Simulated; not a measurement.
A nudged elastic band was laid between two geometries of C2H4Cl2 (8 atoms, charge 0, multiplicity 1).

The calculation used RKS PBE0-D4/def2-SVP.

```
movable images  : 3
climbing image  : no
spring          : 5.0 eV/Å²
optimiser       : quadratic models (default)
start path      : through a guess of the saddle point
force threshold : 0.03 eV/Å
iteration limit : 60
end points      : relaxed
```

Image 0:

```xyz
8
Properties=species:S:1:pos:R:3
Cl -1.766 -1.069 0.375
C -0.632 0.181 -0.200
Cl -0.637 0.261 -1.982
H -1.035 1.140 0.148
C 0.758 -0.080 0.318
H 1.438 0.714 -0.023
H 1.125 -1.047 -0.053
H 0.748 -0.100 1.417
```

Image 4:

```xyz
8
Properties=species:S:1:pos:R:3
Cl -1.546 -1.365 1.992
C -0.112 0.661 -0.697
Cl -0.707 0.126 -2.220
H -0.719 1.454 -0.251
C 0.980 0.165 -0.117
H 1.303 0.561 0.849
H 1.576 -0.622 -0.585
H -0.773 -0.981 1.030
```

Question: Which bonds break or form, and what moves?

Answer: Bonds broken: Cl1–C2, C5–H8. Bonds formed: Cl1–H8. C2H4Cl2 becomes C2H3Cl + ClH.

Question: Give the energies along the band, and the barrier.

Answer: It converged. The highest image is number 2 of 0 to 4, 1.30 eV above the first end and 0.38 eV above the last; the last end lies 0.92 eV above the first. No image climbed, so the highest image needn't sit at the top of the path. A band with more images between the same ends climbed to 2.50 eV, so this one has probably stepped over the top. So few images can step over the top or miss a turn of the path. The orbitals stay closed-shell, which can raise the energy where a bond breaks towards radicals; this wasn't checked here.

```csv
image,path coordinate (Å),energy (eV),Cl1–C2 (Å),C5–H8 (Å),Cl1–H8 (Å)
0,0.00,0.00,1.78,1.10,2.89
1,0.98,0.15,1.79,1.10,2.63
2,1.96,1.30,2.10,1.14,2.01
3,2.94,1.24,2.86,1.97,1.32
4,3.92,0.92,3.66,2.39,1.29
```

Question: What is the geometry of the highest image?

Answer: 
```xyz
8
Properties=species:S:1:pos:R:3
Cl -1.689 -0.697 1.046
C -0.508 0.321 -0.356
Cl -0.873 -0.244 -1.950
H -0.869 1.342 -0.216
C 0.816 -0.076 0.218
H 1.291 0.725 0.805
H 1.522 -0.559 -0.476
H 0.310 -0.813 0.930
```

Run time: 37 s on 2 threads of Arm Neoverse V1, on a shared host, peak memory 0.17 GiB.
